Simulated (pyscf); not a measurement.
`[F][C]([F])([SiH3])[O][SiH3]` -> `[SiH3][SiH3]` + `[O]=[C]([F])[F]` (elimination; singlet surface; C–Si, O–Si broken, Si–Si formed). Optimised with ωB97X-D3(BJ)/def2-SVP in PySCF. Energies in kcal/mol from the reactant's lowest minimum found.

```tsv
level	barrier	reaction energy
PBE/def2-TZVP	?	+19.5
r²SCAN/def2-TZVP	66.2	+25.6
PBE0-D3(BJ)/def2-TZVP	66.8	+24.5
M06-2X/def2-TZVP	76.3	+32.6
ωB97M-D3(BJ)/def2-TZVP	73.7	+27.8
HF/def2-TZVP	?	?
```

Q: What belongs in the gaps?

A: 
- PBE/def2-TZVP, barrier: 60.7
- HF/def2-TZVP, barrier: 95.5
- HF/def2-TZVP, reaction energy: +25.4

The functionals in the table span 15.6 kcal/mol in this barrier, from PBE to M06-2X. At the saddle there is also a short C–Si contact that neither side keeps. F–C(F)(SiH₃)–O–SiH₃ lies 79.3 kcal/mol over its isomer F–CH₂–SiH₂–O–SiH₂–F (electronic energy, ωB97M-D3(BJ)). One saddle was located; it need not be the lowest between these sides.
